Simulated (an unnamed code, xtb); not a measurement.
## Isomers of C3H6N2 in order of energy

6 gas-phase structures of C3H6N2, from a drawn sample of its isomers (lower ones may exist). Each was relaxed with GFN2-xTB; where two conformers were screened, the lower at r2SCAN-D4/def2-SVP is listed:

A. `C=C/C=N/N`, a singlet
B. `C=N/C=N/C`, a singlet
C. `C1=NNCC1`, a singlet
D. `[H]/N=C/C=N/C`, a singlet
E. `C=N/N=C\C`, a singlet
F. `[H]/N=C/CN=C`, a singlet

Task: Which do you expect lowest at r2SCAN-D4/def2-SVP, and how would the others follow?

Result: Calculated order at r2SCAN-D4/def2-SVP: C (0.0), D (4.8), B (25.7), F (38.7), A (46.1), E (68.1) kJ/mol. CCSD(T)/def2-SVP + ΔMP2/def2-TZVPP after further relaxation puts D lowest instead.

Energies above the lowest of each column, in kJ/mol; the last columns are at PBE-D3(BJ)/def2-SVP geometries and were run for some of them only (a dash: not run or not comparable):

```tsv
structure	GFN2-xTB	HF/STO-3G	r2SCAN-D4/def2-SVP	PBE-D3(BJ)/def2-SVP	CCSD(T)/def2-SVP + ΔMP2/def2-TZVPP
C	0.0	0.0	0.0	0.0	11.8
D	73.2	136.8	4.8	9.0	0.0
B	46.6	158.8	25.7	24.9	24.6
F	96.8	163.8	38.7	41.2	23.6
A	109.8	210.8	46.1	46.9	65.6
E	63.2	222.6	68.1	–	–
```

CCSD(T)/def2-SVP + ΔMP2/def2-TZVPP puts D lowest of those it was run on; GFN2-xTB picks C, HF/STO-3G picks C, r2SCAN-D4/def2-SVP picks C, PBE-D3(BJ)/def2-SVP picks C. CCSD(T)/def2-SVP + ΔMP2/def2-TZVPP orders those it was run on as D (0.0), C (11.8), F (23.6), B (24.6), A (65.6) kJ/mol. Less than 1 kcal/mol parts F and B, so the order within that pair means little. Some further structures that were screened fall inside this span and aren't listed. Flexible structures stand in one conformer each, not always the lowest. Frequencies (PBE-D3(BJ)/def2-SVP) were run for A, B, C, D, F alone. ΔMP2 is the change of the MP2 energy from the smaller to the larger basis.

Over these structures GFN2-xTB departs from r2SCAN-D4/def2-SVP by 29.0 kJ/mol on average once a common shift is removed. The r2SCAN-D4/def2-SVP energy: about 1.3 s on a shared host (unnamed code, xtb 6.7.1).

Hardware used for the timed runs behind this: 2 threads of Intel Xeon at 2.7 GHz. The machines were shared with other jobs. The unnamed code was a development build.
